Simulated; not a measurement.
**BCl2 (SMILES Cl[B]Cl) at UHF/STO-3G**

What is the energy change on altering one bond length of BCl2 at UHF/STO-3G? 

The results are computed with an electronic-structure code.

40 further runs of the same task are left out: 40 set aside as unsound or not needed.

## (1) The molecule

BCl2: 3 atoms, total charge 0, spin state doublet. SMILES: `Cl[B]Cl`. The coordinates come from a PBE0-D4/def2-TZVP relaxation.

Bond lengths: Cl1–B2 1.720 Å, B2–Cl3 1.720 Å. Angles: Cl1–B2–Cl3 125.4°.

## (2) A single-point energy at UHF/STO-3G

molecule.yaml reads:

```yaml
crystal:
  periodic: [false, false, false]
  atoms:
    - {symbol: Cl, position_ang: [0.371500, -1.525600, 0.030000]}
    - {symbol: B, position_ang: [-0.463900, -0.050300, -0.256900]}
    - {symbol: Cl, position_ang: [0.081500, 1.511100, 0.213700]}
basis:
  gaussian: {orbitals: STO-3G}
total_charge: 0
magnetization: {spin_polarized: true, initial_magnetization: 1}
hamiltonian: {xc: hf}
accuracy: high
output: {orbitals: {seedname: orbitals}}
```

The run is started by

```bash
$ dft run molecule.yaml --threads 1 --pin off --max-ram 3480MiB --events-out events.jsonl --progress --plain --runs-dir runs
```

Log:

```text
Warning: RAYON_NUM_THREADS=1 ignored (pool sized by the plan → 1); use --threads N
Functional definition: HF
  name "HF"
  exchange = exact_x
  correlation = 0
404 factors; integrals over basis functions are off by at most 1.6e-8 eV
mean field evaluation 1: about -25400.2073 eV, gradient 1.4e1 eV
mean field evaluation 2: about -25400.2606 eV, gradient 1.4e1 eV
mean field evaluation 4: about -25402.5943 eV, gradient 1.9e0 eV
mean field evaluation 8: about -25402.6811 eV, gradient 2.6e-2 eV
mean field -25402.68111153 eV, -933.5313122931 hartree, gradient 9.9e-8 eV, S^2 0.753681; 0 other end points of the search recorded, 0 dependent functions left out
reference -25402.68111153 eV, -933.5313122931 hartree; 20, 19 occupied and 3, 4 virtual orbitals, 404 factors
Total energy: -25402.68111153 eV, -933.5313122931 hartree
```

Wall time 0.16 s (1 thread of Arm Neoverse V1, shared host).

## (3) The distorted shape

molecule.yaml reads:

```yaml
crystal:
  periodic: [false, false, false]
  atoms:
    - {symbol: Cl, position_ang: [0.098814, -2.306260, -0.205288]}
    - {symbol: B, position_ang: [-0.736586, -0.830960, -0.492188]}
    - {symbol: Cl, position_ang: [0.081500, 1.511100, 0.213700]}
basis:
  gaussian: {orbitals: STO-3G}
hamiltonian: {xc: hf}
accuracy: high
output: {orbitals: {seedname: orbitals}}
magnetization: {spin_polarized: true, initial_magnetization: 1}
```

The run is started by

```bash
$ dft run molecule.yaml --threads 1 --pin off --max-ram 3480MiB --events-out events.jsonl --progress --plain --runs-dir runs
```

Log, shortened:

```text
Warning: RAYON_NUM_THREADS=1 ignored (pool sized by the plan → 1); use --threads N
[... 2 set-up lines as earlier in the session ...]
[...]
390 factors; integrals over basis functions are off by at most 2.1e-8 eV
[...]
mean field -25399.69011714 eV, -933.4213952767 hartree, gradient 2.0e-8 eV, S^2 1.007709; 6 other end points of the search recorded, 0 dependent functions left out
reference -25399.69011714 eV, -933.4213952767 hartree; 20, 19 occupied and 3, 4 virtual orbitals, 390 factors
Total energy: -25399.69011714 eV, -933.4213952767 hartree
```

Run time: 0.54 s. Hardware: 1 thread of Arm Neoverse V1, shared host.

## (4) Outcome

At UHF/STO-3G:

| quantity | value |
| --- | --- |
| first shape: total energy | -933.53131 Eh |
| first shape: HOMO energy (highest over α and β) | -8.70 eV |
| first shape: LUMO energy (lowest over α and β) | 4.73 eV |
| first shape: ⟨S²⟩ | 0.754 |
| distorted shape: total energy | -933.42140 Eh |
| distorted shape: HOMO energy (highest over α and β) | -9.44 eV |
| distorted shape: LUMO energy (lowest over α and β) | 2.40 eV |
| distorted shape: ⟨S²⟩ | 1.008 |
| energy change with the B2–Cl3 bond stretched from 1.720 to 2.579 Å | 2.991 eV |

In words: With the B2–Cl3 bond stretched from 1.720 to 2.579 Å the energy rises by 2.99 eV (69 kcal/mol). The first shape isn't relaxed at this level, so the change isn't measured from a minimum. The minimal basis adds a large error of its own. ⟨S²⟩ (distorted shape) is 1.01 where a pure doublet has 0.75: the reference is spin-contaminated.
